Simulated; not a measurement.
Ideal-gas functions of `FC1=COC1` at 800 K and 1 bar, from a frequency run at PBE0-D4/def2-TZVP.

Molar mass 74.05 g/mol, point group Cs (symmetry number 1), electronic degeneracy 1, moments of inertia 34.948, 111.635, 143.305 u Å². Harmonic wavenumbers (cm⁻¹, unscaled): 336, 411, 413, 703, 834, 924, 1001, 1007, 1062, 1117, 1215, 1311, 1341, 1478, 1775, 3088, 3150, 3277.

Use S(trans) = R[1.5 ln M + 2.5 ln T − 1.1517]; rotational temperatures θ = 24.2544 K / I; S(rot) = R[ln(√π/σ · √(T³/θAθBθC)) + 1.5]; for each mode x = 1.438777 ν̃/T, S = R[x/(eˣ − 1) − ln(1 − e⁻ˣ)] and H = RT x/(eˣ − 1); 1 cm⁻¹ = 0.0119627 kJ/mol; R = 8.31446 J/(mol·K).

Task: By hand: the entropy, in J/(mol·K).

Result: Translation 183.1. Rotation: θ = 0.694, 0.2173, 0.1693 K, giving 115.8. Vibration, mode by mode: 12.63, 11.01, 10.98, 6.90, 5.68, 4.99, 4.47, 4.43, 4.09, 3.79, 3.29, 2.88, 2.76, 2.27, 1.49, 0.21, 0.19, 0.16, in all 82.2. Electronic 0.0. Sum 381.1 J/(mol·K).

Task: By hand: H − E and G − E in kJ/mol, counted from the electronic energy.

Result: Zero-point energy ½ × 24443 × 0.0119627 = 146.2; thermal vibration 39.3; translation, rotation and pV give 4 RT = 26.6. H − E = 212.1 kJ/mol, and G − E = 212.1 − 800 × 381.1/1000 = -92.8 kJ/mol.

Vibration gives 22 % of the entropy.

Wall times of runs on this molecule (8 atoms): PBE0-D4/def2-TZVP relaxation, 16 s; PBE0-D4/def2-TZVP vibrational analysis, 88 s. They ran on 2 threads of Arm Neoverse V2. The hosts were shared, and the program was a development build.
